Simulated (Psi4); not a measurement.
# C2H4O2 (methyl formate): B3LYP/6-31G(d) (spherical functions)

What is the vertical singlet–triplet gap of C2H4O2 (methyl formate) at B3LYP/6-31G* (spherical functions)? 

Program for the calculation: Psi4 1.11.

## (1) The system as given

C2H4O2 has 8 atoms, charge 0, and is taken as a singlet. As SMILES, `COC=O`. The coordinates come from a PBE0-D4/def2-TZVP relaxation. This is one conformer, not always the lowest.

Bond lengths: C1–O2 1.427 Å, O2–C3 1.330 Å, C3–O4 1.196 Å, C1–H5 1.091 Å, C1–H6 1.087 Å, C1–H7 1.091 Å, C3–H8 1.100 Å. Angles: C1–O2–C3 115.2°, O2–C3–O4 125.8°, O2–C1–H5 110.5°, O2–C1–H6 105.9°, O2–C1–H7 110.5°, O2–C3–H8 109.2°, O4–C3–H8 125.0°, H5–C1–H6 110.6°, H5–C1–H7 108.9°, H6–C1–H7 110.6°.

## (2) Energy and forces at B3LYP/6-31G(d) (spherical functions)

job.in

```
memory 1600 mb

molecule {
  0 1
  C      0.012500     1.014000    -0.113700
  O      0.065700    -0.091700     0.787600
  C      0.016500    -1.291800     0.216700
  O     -0.066200    -1.504700    -0.957200
  H     -0.916500     0.996100    -0.684900
  H      0.062500     1.905400     0.506600
  H      0.853900     0.981700    -0.806900
  H      0.064000    -2.066100     0.996100
  units angstrom
  symmetry c1
  no_reorient
  no_com
}

set {
  puream               true
  e_convergence        1e-09
  d_convergence        1e-08
  scf_type             pk
  dft_radial_points    99
  dft_spherical_points 590
}

e, wfn = gradient("b3lyp/6-31G*", return_wfn=True)
oeprop(wfn, "MULLIKEN_CHARGES", "DIPOLE", "WIBERG_LOWDIN_INDICES", title="B3LYP")
```

Launch:

```
$ psi4 job.in job.out -n 1
```

job.out:

```text
[...]
  Running in c1 symmetry.
[...]
  Nuclear repulsion =  122.958865102773288
[...]
  Multiplicity = 1
[...]
  Nalpha       = 16
  Nbeta        = 16
[...]
    Number of basis functions: 64
[...]
   @RKS iter   1:  -228.86414522759807   -3.08200e-01   1.05481e-02 ADIIS/DIIS
[...]
   @RKS iter  12:  -229.05844165520838   -5.96856e-13   2.13978e-09 DIIS
[...]
  @RKS Final Energy:  -229.05844165520838
   => Energetics <=
    Nuclear Repulsion Energy =            122.9588651027732880
    One-Electron Energy =                -555.5619803605889047
    Two-Electron Energy =                 227.4437165724902172
    DFT Exchange-Correlation Energy =     -23.8990429698830020
    Empirical Dispersion Energy =           0.0000000000000000
    VV10 Nonlocal Energy =                  0.0000000000000000
    Total Energy =                       -229.0584416552083837
[...]
  -Total Gradient:
     Atom            X                  Y                   Z
    ------   -----------------  -----------------  -----------------
       1        0.000194524941    -0.004148255832     0.003046699629
       2       -0.000717308074    -0.004762618977    -0.009979001183
       3       -0.000894428627     0.006005150039    -0.013509024554
       4        0.001447554017     0.004588375022     0.020377365194
       5        0.001570966529    -0.000333510848     0.001147385173
       6       -0.000091071124    -0.001731977304    -0.001117534780
       7       -0.001426587947    -0.000314980962     0.001377272759
       8       -0.000083879305     0.000692913976    -0.001345974903
[...]
 Multipole Moments:
 ------------------------------------------------------------------------------------
     Multipole            Electronic (a.u.)      Nuclear  (a.u.)        Total (a.u.)
 ------------------------------------------------------------------------------------
 L = 1.  Multiply by 2.5417464519 to convert [e a0] to [Debye]
 Dipole X            :         -0.4073762            0.4420069            0.0346308
 Dipole Y            :         24.4204241          -23.8500445            0.5703797
 Dipole Z            :          1.8104160           -1.3755316            0.4348844
 Magnitude           :                                                    0.7180924
[...]
  Mulliken Charges: (a.u.)
   Center  Symbol    Alpha    Beta     Spin     Total
       1     C     3.10976  3.10976  0.00000 -0.21952
       2     O     4.19840  4.19840  0.00000 -0.39681
       3     C     2.81761  2.81761  0.00000  0.36478
       4     O     4.19669  4.19669  0.00000 -0.39337
       5     H     0.41359  0.41359  0.00000  0.17282
       6     H     0.41669  0.41669  0.00000  0.16662
       7     H     0.41359  0.41359  0.00000  0.17283
       8     H     0.43368  0.43368  0.00000  0.13264
   Total alpha = 16.00000, Total beta = 16.00000, Total charge =  0.00000
[...]
```

Wall time 15 s (1 thread of Intel Xeon Platinum 8488C (Sapphire Rapids), shared host); peak memory 1 GiB.

## (3) The triplet, same level

job.inp

```
memory 1600 mb

molecule {
  0 3
  C
  O 1 r2
  C 2 r3 1 a3
  O 3 r4 2 a4 1 d4
  H 1 r5 2 a5 3 d5
  H 1 r6 5 a6 2 d6
  H 1 r7 6 a7 5 d7
  H 3 r8 4 a8 2 d8

  r2 = 1.427496
  r3 = 1.329882
  a3 = 115.2494
  r4 = 1.195913
  a4 = 125.77421
  d4 = 0.00437
  r5 = 1.090702
  a5 = 110.46818
  d5 = 60.26347
  r6 = 1.087137
  a6 = 110.57563
  d6 = -116.84182
  r7 = 1.090653
  a7 = 110.57623
  d7 = 120.68359
  r8 = 1.099664
  a8 = 124.98436
  d8 = -179.99421
  symmetry c1
}

set {
  basis                6-31G*
  reference            uks
  puream               true
  e_convergence        1e-09
  d_convergence        1e-08
  scf_type             pk
  dft_radial_points    99
  dft_spherical_points 590
  maxiter              200
}

energy_value, wavefunction = gradient("b3lyp", return_wfn=True)
oeprop(wavefunction, "WIBERG_LOWDIN_INDICES", "MAYER_INDICES", "DIPOLE", title="B3LYP")
print_variables()
```

Launch:

```
$ psi4 -i job.inp -o job.out -n 1
```

job.out:

```text
[...]
  Running in c1 symmetry.
[...]
  Nuclear repulsion =  122.958864846963380
[...]
  Multiplicity = 3
[...]
  Nalpha       = 17
  Nbeta        = 15
[...]
    Number of basis functions: 64
[...]
   @UKS iter   1:  -228.71072868816140   -1.54784e-01   8.39072e-03 ADIIS/DIIS
[...]
   @UKS iter  13:  -228.85755307136671   -3.01270e-12   6.46517e-09 DIIS
[...]
   @S^2 Observed:                2.004630967E+00
[...]
    Orbital Energies [Eh]
    ---------------------
    Alpha Occupied:
       1A    -19.227516     2A    -19.181059     3A    -10.237306
       4A    -10.233378     5A     -1.146393     6A     -1.057650
       7A     -0.734898     8A     -0.602368     9A     -0.551851
      10A     -0.517996    11A     -0.494330    12A     -0.436508
      13A     -0.432663    14A     -0.380825    15A     -0.356610
      16A     -0.327426    17A     -0.083183
    Alpha Virtual:
      18A      0.107623    19A      0.126210    20A      0.146476
      21A      0.167439    22A      0.168250    23A      0.270508
      24A      0.297597    25A      0.507787    26A      0.516386
[...]
  @UKS Final Energy:  -228.85755307136671
   => Energetics <=
    Nuclear Repulsion Energy =            122.9588648469633796
    One-Electron Energy =                -555.2668755154406881
    Two-Electron Energy =                 227.3714786119020914
    DFT Exchange-Correlation Energy =     -23.9210210147914886
    Empirical Dispersion Energy =           0.0000000000000000
    VV10 Nonlocal Energy =                  0.0000000000000000
    Total Energy =                       -228.8575530713667092
[...]
  -Total Gradient:
     Atom            X                  Y                   Z
    ------   -----------------  -----------------  -----------------
       1        0.000017506253    -0.001156002831    -0.006999060517
       2        0.000002907964    -0.050831123312     0.039102191138
       3        0.000023806579    -0.137439892716    -0.140843141311
       4       -0.000017149594     0.175407191454     0.095744005782
       5        0.004452012532     0.000531903382     0.003711273861
       6        0.000000136931    -0.001898573646     0.001536689476
       7       -0.004475419297     0.000545259082     0.003730072904
       8       -0.000003796926     0.014836210749     0.004020340332
[...]
 Multipole Moments:
 ------------------------------------------------------------------------------------
     Multipole            Electronic (a.u.)      Nuclear  (a.u.)        Total (a.u.)
 ------------------------------------------------------------------------------------
 L = 1.  Multiply by 2.5417464519 to convert [e a0] to [Debye]
 Dipole X            :          0.0000901           -0.0000613            0.0000288
 Dipole Y            :         -2.0013448            2.2236811            0.2223364
 Dipole Z            :          2.2935916           -2.5600445           -0.2664529
 Magnitude           :                                                    0.3470311
[...]
```

It took 23 s on 1 thread of Intel Xeon Platinum 8488C (Sapphire Rapids), shared host; peak memory 1 GiB.

## (4) Summary of results

Level: B3LYP/6-31G* (spherical functions).

```
                                        quantity          value
                           singlet: total energy  -229.05844 Eh
                          singlet: dipole moment         1.83 D
                            singlet: HOMO energy       -7.70 eV
                            singlet: LUMO energy        0.28 eV
                          singlet: HOMO–LUMO gap        7.98 eV
               singlet: largest force on an atom     1.077 eV/Å
                           triplet: total energy  -228.85755 Eh
                          triplet: dipole moment         0.88 D
     triplet: HOMO energy (highest over α and β)       -2.26 eV
                                   triplet: ⟨S²⟩          2.005
               triplet: largest force on an atom    10.276 eV/Å
vertical energy of the triplet above the singlet       5.466 eV
```

**Reading.** At this shape the triplet lies 5.47 eV (527 kJ/mol) above the singlet. The largest force (singlet) is 1.08 eV/Å: the shape isn't a stationary point for this species at this level. Mulliken charges (singlet) run from -0.40 on O2 to +0.36 on C3; they depend strongly on the basis.
